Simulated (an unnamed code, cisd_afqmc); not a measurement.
Species: C3H6O, charge 0, singlet. C3H6O (propan-2-one, SMILES CC(C)=O).
B3LYP-D3(BJ)/def2-TZVP minimum from the unnamed code:
```
C
O 1 1.2088
C 1 1.5128 2 121.80
H 3 1.0873 1 110.09 2 0.36
H 3 1.0930 4 109.79 1 -121.49
H 3 1.0930 4 109.75 5 -117.13
C 1 1.5128 2 121.80 3 180.00
H 7 1.0873 1 110.09 2 0.36
H 7 1.0930 8 109.79 1 -121.49
H 7 1.0930 8 109.75 9 -117.13
```
Charge 0, spin multiplicity 1.

Total energies in cc-pVTZ, 24 correlated electrons, 4 frozen orbitals. UHF or UKS for unpaired electrons; spin-orbit terms are left out. Cores are frozen in correlated methods. No relativity. AFQMC/CISD: phaseless, guided by CISD from CCSD amplitudes; bars are statistical, one sigma. Outlying blocks are dropped, and bars are widened where a walk drifts. Over all cases where full CI ran beside it in this data, AFQMC minus full CI had a median of +0.1 mEh and passed +0.4 mEh in a tenth of the cases.

```tsv
method	program	energy (Eh)	minus AFQMC/CISD (mEh)
HF	unnamed code	-192.03408	804.1 ± 0.4
MP2	unnamed code	-192.77468	63.5 ± 0.4
CCSD	unnamed code	-192.80482	33.4 ± 0.4
CCSD(T)	unnamed code	-192.83646	1.7 ± 0.4
AFQMC/CISD	cisd_afqmc	-192.8382 ± 0.0004	0.0
```
